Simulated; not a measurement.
Rock-salt SrTe was calculated with r²SCAN0 (PAW).

Settings: plane-wave cutoff 520 eV, 8×8×8 k mesh, Fermi–Dirac smearing 0.01 eV, scalar-relativistic PAW data made under PBE.

The cell has the measured lattice: a = b = c = 6.640 Å, α = β = γ = 90.00°.

Question: What does this level give for the band gap, smallest direct gap on the k points sampled and Γ–Γ gap?

Answer: 
band gap: 3.31 eV (on the SCF k mesh)
smallest direct gap on the k points sampled: 4.17 eV
Γ–Γ gap: 4.82 eV

Note: cell and atoms aren't relaxed at this level (pressure 0.9 GPa).

Spin–orbit coupling is not included; with these elements it can move the gap by several tenths of an eV or more.

The computed numbers hold no vibrational or temperature effects.
